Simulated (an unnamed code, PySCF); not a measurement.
Species: sum formula SiN3H6Cl, net charge 0, singlet state. SMILES: N[Si](Cl)(N)N
Geometry from a B3LYP-D3(BJ)/def2-TZVP (unnamed code) optimisation:
```xyz
11

N     -0.9994    -1.1121    -1.0915
Si     0.0764    -0.0184    -0.3508
N     -0.1028     1.5337    -1.0298
N      1.6812    -0.5599    -0.5356
Cl    -0.3703     0.0886     1.7002
H     -1.9472    -1.2293    -0.7727
H     -0.6320    -1.9476    -1.5160
H     -0.7972     1.6777    -1.7443
H      0.0884     2.3723    -0.5066
H      2.1056    -1.2047     0.1108
H      2.3560     0.0515    -0.9648
```


Property: enthalpy of formation at 298 K (from the atomisation energy, B3LYP-D3(BJ)/def2-TZVP harmonic zero-point and thermal terms from PySCF, and the atoms' enthalpies of formation in the G2/97 table, which holds older values for B and Si; no spin-orbit terms, and no core term in the frozen-core levels), in kcal/mol. Cores are frozen in the correlated levels unless marked. UHF or UKS for open shells. Spin-orbit coupling is left out. No relativistic terms. The coupled-cluster limit lacks core correlation, which all-electron functionals hold. CBS(X,Y): correlation extrapolated as X^-3; Hartree-Fock from the larger set.

```csv
level,program,enthalpy of formation at 298 K (kcal/mol)
HF/STO-3G,unnamed code,168.6
```

Problem. Predict the CCSD(T)/CBS(aug-cc-pV(T+d)Z,aug-cc-pV(Q+d)Z) result (unnamed code).

Solution. -112.1 kcal/mol
